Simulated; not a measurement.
# C3H10O3: energies up the ladder

An exercise on one series of results from a longer session: the logs are not shown, and one member is left open.

Computed with an electronic-structure code (the levels named in each step, unless a step's input says otherwise).

**The system as given**

Bond lengths: O2–C3 1.412 Å, C3–C4 1.532 Å, C4–C5 1.532 Å, C5–O6 1.410 Å, O1–H7 0.974 Å, O1–H8 0.958 Å, O2–H9 0.974 Å, C3–H10 1.093 Å, C3–H11 1.099 Å, C4–H12 1.092 Å, C4–H13 1.090 Å, C5–H14 1.094 Å, C5–H15 1.099 Å, O6–H16 0.975 Å. Angles (14 of 21 angles, heavy atoms first): O2–C3–C4 112.6°, C3–C4–C5 112.0°, C4–C5–O6 113.0°, O2–C3–H10 106.1°, O2–C3–H11 109.7°, C4–C3–H10 110.2°, C4–C3–H11 109.6°, C3–O2–H9 106.1°, C3–C4–H12 109.2°, C3–C4–H13 109.0°, C5–C4–H12 109.0°, C5–C4–H13 109.1°, C4–C5–H14 110.3°, C4–C5–H15 109.2°.

Coordinates:

```xyz
16

O     0.4490    1.5114    1.6472
O     0.2523   -1.1954    0.9653
C     0.8201   -1.3706   -0.3155
C     0.7278   -0.1074   -1.1775
C    -0.7250    0.3044   -1.4365
O    -1.4403    0.5753   -0.2522
H     0.6168    0.5530    1.6068
H     0.2510    1.7185    2.5617
H    -0.6648   -0.9030    0.8157
H     1.8668   -1.6395   -0.1498
H     0.3242   -2.2052   -0.8298
H     1.2441    0.7115   -0.6720
H     1.2213   -0.2920   -2.1317
H    -1.2672   -0.5076   -1.9304
H    -0.7402    1.1821   -2.0981
H    -0.9280    1.2194    0.2701
```

Set-up of the first run:

The input, input.yaml:

```yaml
crystal:
  periodic: [false, false, false]
  atoms:
    - { symbol: O, position_ang: [0.449, 1.51141, 1.6472] }
    - { symbol: O, position_ang: [0.25229, -1.19542, 0.96526] }
    - { symbol: C, position_ang: [0.82013, -1.37057, -0.31549] }
    - { symbol: C, position_ang: [0.72776, -0.10738, -1.17754] }
    - { symbol: C, position_ang: [-0.72496, 0.30436, -1.43645] }
    - { symbol: O, position_ang: [-1.44027, 0.57527, -0.2522] }
    - { symbol: H, position_ang: [0.61675, 0.55298, 1.60685] }
    - { symbol: H, position_ang: [0.25105, 1.71848, 2.56167] }
    - { symbol: H, position_ang: [-0.66483, -0.90297, 0.81575] }
    - { symbol: H, position_ang: [1.86681, -1.63946, -0.14977] }
    - { symbol: H, position_ang: [0.32419, -2.20522, -0.82983] }
    - { symbol: H, position_ang: [1.2441, 0.71153, -0.672] }
    - { symbol: H, position_ang: [1.22132, -0.29196, -2.13165] }
    - { symbol: H, position_ang: [-1.26722, -0.50763, -1.93037] }
    - { symbol: H, position_ang: [-0.74016, 1.18206, -2.09809] }
    - { symbol: H, position_ang: [-0.92804, 1.21941, 0.27013] }
basis:
  gaussian: { orbitals: def2-SVP }
hamiltonian:
  xc: pbe
  dispersion: d4
relax:
  f_tol: 0.03
  max_steps: 200
```

Launch:

```console
$ dft run input.yaml --threads 8 --pin off --max-ram 22528MiB --backend cpu --events-out ev --progress --plain --runs-dir out
```

Steps of the session up to this table: A rough first relaxation, PBE-D4/def2-SVP; Relaxation, PBE0-D4/def2-TZVP; Relaxation, PBE0-D4/def2-SVP; Frequencies, PBE0-D4/def2-SVP; Single point, PBE-D4/def2-TZVPP; Single point, r2SCAN-D4/def2-TZVPP; Single point, B3LYP-D4/def2-TZVPP; Single point, wB97M-V/def2-TZVPP; Single point, B2PLYP/def2-TZVPP; Single point, PBE0-D4/def2-TZVPP; Single point, LDA/def2-TZVPP; Single point, PBE0-D4/def2-SVP; Single point, PBE-D4/def2-SVP; The cation of multiplicity 2 at the same geometry, PBE0-D4/def2-TZVPP; The cation of multiplicity 2 at the same geometry, PBE-D4/def2-TZVPP; The cation of multiplicity 2 at the same geometry, r2SCAN-D4/def2-TZVPP; The cation of multiplicity 2 at the same geometry, B3LYP-D4/def2-TZVPP; The cation of multiplicity 2 at the same geometry, wB97M-V/def2-TZVPP; The cation of multiplicity 2 at the same geometry, B2PLYP/def2-TZVPP.

One of the session's tables, all rows but one given; the rest of the session is left out.

It belongs to the step «Vertical ionisation energy». 

| level | vertical ionisation energy (eV) | from B2PLYP/def2-TZVPP (eV) |
| --- | --- | --- |
| PBE0-D4/def2-TZVPP | ? | ? |
| PBE-D4/def2-TZVPP | 9.253 | -0.819 |
| r2SCAN-D4/def2-TZVPP | 9.433 | -0.639 |
| B3LYP-D4/def2-TZVPP | 9.805 | -0.266 |
| wB97M-V/def2-TZVPP | 10.089 | +0.017 |
| B2PLYP/def2-TZVPP | 10.072 | +0.000 |

Q: Estimate the row for PBE0-D4/def2-TZVPP from the others.

**Answer.** vertical ionisation energy (eV): 9.792; from B2PLYP/def2-TZVPP (eV): -0.280. In the column «vertical ionisation energy (eV)» it lies between r2SCAN-D4/def2-TZVPP (9.433) and B3LYP-D4/def2-TZVPP (9.805).

Time and hardware: 19 timed runs behind this (inputs of 16 atoms) needed 4.3 s to 6.6 min of wall time each (median 31 s), on 8 threads of AMD EPYC (Zen 3). Among them: PBE-D4/def2-SVP single point, 4.3 s; LDA/def2-TZVPP single point, 8 s; B3LYP-D4/def2-TZVPP single point, 11 s; wB97M-V/def2-TZVPP single point, 24 s; PBE0-D4/def2-SVP relaxation, 39 s; PBE0-D4/def2-SVP vibrational analysis, 6.6 min. Each time covers all that its run computed. The hosts were shared with other jobs. The program was a development build.
